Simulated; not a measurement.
Input file:

```yaml
crystal:
  periodic: [false, false, false]
  atoms:
    - {symbol: Ge, position_ang: [-0.034571, 0.000000, 0.295847]}
    - {symbol: N, position_ang: [0.072436, 0.000001, -1.645848]}
    - {symbol: H, position_ang: [0.742421, -1.258240, 0.775123]}
    - {symbol: H, position_ang: [0.742420, 1.258240, 0.775124]}
basis:
  gaussian: {orbitals: cc-pVDZ}
magnetization: {spin_polarized: false, initial_magnetization: 3}
correlation: {method: fic_mrcisd_q, electrons: all, active_space: {window: {electrons: 5, orbitals: 5}, states: [{multiplicity: 4, irrep: T2g, weights: [1]}]}}
```

```sh
$ dft run in.yaml --threads 1 --pin off --events-out ev --progress --plain --max-ram 2393MiB
```

(1) How does this run end?

Results:

(1) Stopped by an error. The input was made wrong on purpose (irrep not in the group), so the run isn't a sound calculation of what was asked.
```
the irreps are read with x along [1.000, 0.000, 0.000], y along [0.000, 0.000, -1.000] and z along [-0.000, 1.000, 0.000] of the geometry given
1004 factors; integrals over basis functions are off by at most 1.7e-7 eV
mean field evaluation 1: about -57981.5618 eV, gradient 1.1e1 eV
mean field evaluation 2: about -57981.5651 eV, gradient 1.1e1 eV
mean field evaluation 4: about -57982.9537 eV, gradient 2.5e0 eV
mean field evaluation 8: about -57982.9908 eV, gradient 1.6e-2 eV
mean field evaluation 16: about -57979.7550 eV, gradient 1.1e1 eV
mean field -57982.99081113 eV, -2130.8356100264 hartree, gradient 1.5e-6 eV, S^2 3.750000; 1 other end points of the search recorded, 0 dependent functions left out
reference -57982.99081113 eV, -2130.8356100264 hartree; 22, 19 occupied and 29, 32 virtual orbitals, 1004 factors
Error: the irrep T2g is not accepted for these orbitals, which take A', A'', or 1 to 2
```

The calculation behind this (4 atoms in its input) lasted 1.7 s of wall time on one thread of Arm Neoverse V1. The host was shared with other jobs. The program was a development build.
